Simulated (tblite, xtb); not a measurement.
CH3F, charge -1, doublet, at the geometry of the source list (a state made from the parent by changing its charge; the spin is typed, not shown lowest). Base run: xtb 6.7.1 with GFN1-xTB.

Geometry (Å):
```xyz
5

C     -0.0686     0.0103     0.0072
F      1.2724    -0.1911    -0.1329
H     -0.3261    -0.1444     1.0558
H     -0.2909     1.0330    -0.3003
H     -0.5868    -0.7078    -0.6298
```
Charge -1, spin multiplicity 2.
All else is at xtb's defaults.
Base energy -8.86158 Eh.

Programs used: tblite, xtb; a row that names a program was run with it.

The base run was repeated with changes; each row names its change, and settings that it needs were set with it.

```tsv
change	ΔE vs base (kcal/mol)	SCF cycles
base	0.000	11
acc = 0.0001	0.000	14
gbsa = methanol	-69.1	11
etemp = 1000	0.000	11
acc = 1000	0.000	7
program = tblite; method = gfn1; option = (--guess, eeq)	0.000	-
etemp = 5000	-3.97	10
file = coord	0.000	11
etemp = 10000	-18.94	10
```

ALPB and GBSA are two models with their own fitted parameters for each solvent, which aren't always the measured dielectric constant.
